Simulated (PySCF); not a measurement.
PySCF input:

```python
from pyscf import gto, scf, dft

mol = gto.M(
    atom='''
    C     0.90001168   -0.66433439    0.02335932
    C     2.36193785   -0.21789905    0.03889303
    C    -0.02985148    0.48153405   -0.11870900
    H     0.66048486   -1.21536743    0.93914298
    H     0.74173108   -1.38036463   -0.79710809
    H     3.02621892   -1.07787422    0.13048143
    Cl   -1.72048215    0.22932973    0.03836588
    H     2.62212239    0.30829953   -0.88178346
    H     2.55810446    0.45311887    0.87669814
    H     0.24694646    1.41777863   -0.58091097
    ''',
    basis='def2-tzvpd',
    charge=0,
    spin=1,
    verbose=4,
)

mf = scf.UHF(mol).density_fit(auxbasis='def2-universal-jkfit')
mf.conv_tol = 1e-9
mf.max_cycle = 100
mf.max_memory = 1500
mf.kernel()
if not mf.converged:
    mf = mf.newton()
    mf.kernel(mf.make_rdm1())
for _ in range(2):
    mo, _, stable, _ = mf.stability(return_status=True)
    if stable:
        break
    mf.kernel(mf.make_rdm1(mo, mf.mo_occ))
mf.analyze()
```

Question: Predict the final energy.

Answer: -576.61211 Eh (HF/def2-TZVPD).

It need not be the lowest isomer of its formula.
